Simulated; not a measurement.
`CC(C)C=O` and `CCC` differ in one atom or group.

PBE0-D4/def2-TZVP geometries, multiplicity 1. Each molecule was computed in one conformer, which needn't be the lowest.

```csv
property,`CC(C)C=O`
HOMO–LUMO gap (PBE0/def2-TZVPP) / eV,6.71
HOMO energy (B3LYP/def2-TZVPP) / eV,-7.13
HOMO energy (ωB97M-V/def2-TZVPP) / eV,-9.75
"ideal-gas entropy at 298 K and 1 bar (rigid rotor, harmonic PBE0-D4/def2-TZVP) / J/(mol·K)",322
zero-point energy (PBE0-D4/def2-TZVP) / kJ/mol,295.8
size of the dipole moment (B3LYP/def2-TZVPP) / D,2.78
```

What does the change do to each property? (An estimate is asked.)

Computed: 
```tsv
property	`CCC`	shift
HOMO–LUMO gap (PBE0/def2-TZVPP) / eV	10.42	3.71
HOMO energy (B3LYP/def2-TZVPP) / eV	-8.95	-1.82
HOMO energy (ωB97M-V/def2-TZVPP) / eV	-11.46	-1.71
ideal-gas entropy at 298 K and 1 bar (rigid rotor, harmonic PBE0-D4/def2-TZVP) / J/(mol·K)	268	-54
zero-point energy (PBE0-D4/def2-TZVP) / kJ/mol	271.6	-24.2
size of the dipole moment (B3LYP/def2-TZVPP) / D	0.09	-2.69
```

With PBE0 the HOMO falls by 1.77 eV and the LUMO rises by 1.94 eV, so the gap widens by about 3.71 eV. PBE moves the HOMO by -1.93 eV and ωB97M-V by -1.71 eV. The zero-point energy changes by -24.2 kJ/mol with -6 modes. Dipoles are sizes alone; their direction can turn.

B3LYP here is the variant with VWN-RPA as its local correlation; programs differ in this.

Positive LUMOs are unbound, so they and the gaps depend on the basis.

Wall-clock times of runs on species here (11 to 13 atoms): PBE0-D4/def2-TZVPP single point (2 runs), 2.1 to 2.3 s each; B97M-V/def2-TZVPP single point (2 runs), 5.5 to 9 s each; PBE0-D4/def2-TZVP relaxation (2 runs), 12 to 29 s each; PBE0-D4/def2-TZVP vibrational analysis (2 runs), 1.7 to 2.2 min each. They ran on 2 to 4 threads of Intel Xeon Platinum 8375C (where recorded). Some hosts were shared, so the times are rough. The program was a development build.
